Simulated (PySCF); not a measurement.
Compound: C6H9 (doublet state).
Cartesian coordinates in Å at the GFN2-xTB level; atoms count from 1:
```xyz
15
C6H9 angstrom
C     -2.3468   -0.2814    0.6577
C     -1.7995    0.6300   -0.2039
C     -0.5635    0.5479   -0.8168
C      0.4244   -0.5502   -0.6141
C      1.3305   -0.1675    0.5253
C      2.6160    0.1001    0.3977
H     -3.3219   -0.1258    1.0812
H     -1.8305   -1.1783    0.9486
H     -2.3920    1.5073   -0.4368
H     -0.2394    1.3685   -1.4394
H      1.0190   -0.6933   -1.5184
H     -0.0850   -1.4848   -0.3710
H      0.8405   -0.0861    1.4864
H      3.1188    0.0338   -0.5538
H      3.2248    0.3878    1.2383
```

The hyperfine couplings belong to this conformer and change with its torsions.

The species is `C=CC/C=C\[CH2]` [radical].

Computed with UKS B3LYP, pcH-1 on C H, non-relativistic, mean-field spin-orbit, GIAO in PySCF 2.14.0. The structure is a single GFN2-xTB conformer in the gas phase; no vibrational or solvent corrections. Couplings are sensitive to structure, and on GFN2-xTB geometries they can be far from those on DFT ones. The SCF solution wasn't tested for stability. ⟨S²⟩ is 0.775 where a pure state has 0.75.

**Question.** Predict the first-order ENDOR lines of H10, H7, H8, H11/H12, H9, H15, H13 and H14 under fast tumbling at B = 334.3 mT (X band).

**Answer.** For S = 1/2 in fast tumbling each set of equivalent nuclei gives two lines, ν± = |νn ± a/2| to first order, with νn = g_N μN B/h and μN/h = 7.62259 MHz/T.

| nuclei | isotope | g_N | νn (MHz) | a_iso (MHz) | lower line (MHz) | upper line (MHz) |
| --- | --- | --- | --- | --- | --- | --- |
| H10 | 1H | 5.5857 | 14.23 | -42.30 | 6.92 | 35.38 |
| H7 | 1H | 5.5857 | 14.23 | -40.23 | 5.88 | 34.35 |
| H8 | 1H | 5.5857 | 14.23 | -38.54 | 5.04 | 33.51 |
| H11/H12 | 1H | 5.5857 | 14.23 | 19.71 | 4.38 | 24.09 |
| H9 | 1H | 5.5857 | 14.23 | 11.61 | 8.43 | 20.04 |
| H15 | 1H | 5.5857 | 14.23 | 1.18 | 13.64 | 14.83 |
| H13 | 1H | 5.5857 | 14.23 | -1.04 | 13.71 | 14.75 |
| H14 | 1H | 5.5857 | 14.23 | -0.90 | 13.79 | 14.68 |

**Question.** Which pairs are centred on the nuclear Larmor frequency, and which on half the coupling?

**Answer.** Centred on νn, since |a| < 2νn: H11/H12, H9, H15, H13 and H14. Centred on |a|/2 and split by 2νn: H10, H7 and H8.

**Question.** At what field would the lower line of H7 fall to zero frequency?

**Answer.** Where νn = |a|/2, that is B = 20.12 MHz/(5.5857 × 7.62259 MHz/T) = 472 mT, as far as first order holds there.

Nuclei that the bonding pattern makes equivalent are averaged, as if the motion that swaps them (rotation, inversion, ring flip) were fast. H7 and H8 aren't averaged: C1 is flat or nearly so (angle sum 360°), and its turn about the short C1–C2 bond (1.37 Å) is taken as slow. The 1H value of +19.7 MHz is a mean of couplings from 16.0 to 23.5 MHz in this one geometry, not an average over conformers.

Largest spin populations (Mulliken): C3 (+0.67), C1 (+0.66) and C2 (-0.26). The angles at C3 add up to 359.8°, so it is planar; its axial dipolar tensor and the negative coupling of its proton fit spin in a p orbital normal to that plane.

Time: 94 s wall (grids of density and orbitals included); peak memory 0.87 GiB. Hardware: an Intel Xeon at 2.50 GHz with one thread, on a shared host.
